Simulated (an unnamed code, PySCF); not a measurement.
Molecule: sum formula Si₂H₄Cl (charge 0, doublet). It need not be the lowest isomer of its formula. 
Geometry from a B3LYP-D3(BJ)/def2-TZVP (unnamed code) optimisation:
```
Si
H 1 1.4791
H 1 1.4817 2 108.94
Cl 1 2.0757 2 108.28 3 116.02
Si 1 2.3307 2 110.38 3 -125.79
H 5 1.4840 1 113.42 2 -177.33
H 5 1.4860 6 110.31 1 128.02
```
Charge 0, spin multiplicity 2.


Property: enthalpy of formation at 298 K (from the atomisation energy, B3LYP-D3(BJ)/def2-TZVP harmonic zero-point and thermal terms from PySCF, and the atoms' enthalpies of formation in the G2/97 table, which holds older values for B and Si; no spin-orbit terms, and no core term in the frozen-core levels), in kcal/mol. Correlated levels leave the core frozen unless marked. Open shells are spin-unrestricted. Spin-orbit coupling is left out. Non-relativistic. The coupled-cluster limit lacks core correlation, which all-electron functionals hold. Basis-set limits of correlation are two-point, X^-3; Hartree-Fock from the larger set.

| level | program | enthalpy of formation at 298 K (kcal/mol) |
|---|---|---|
| SVWN5/def2-TZVPD | unnamed code | -37.3 |
| PBE-D4/def2-TZVPD | unnamed code + dftd4 | 13.5 |
| PBE0/6-31G* | unnamed code | 24.0 |
| B2GP-PLYP-D4/def2-TZVPD | unnamed code + dftd4 | 19.4 |

**Question.** Predict the CCSD(T)/CBS(aug-cc-pV(T+d)Z,aug-cc-pV(Q+d)Z) result (unnamed code).

**Answer.** 8.5 kcal/mol
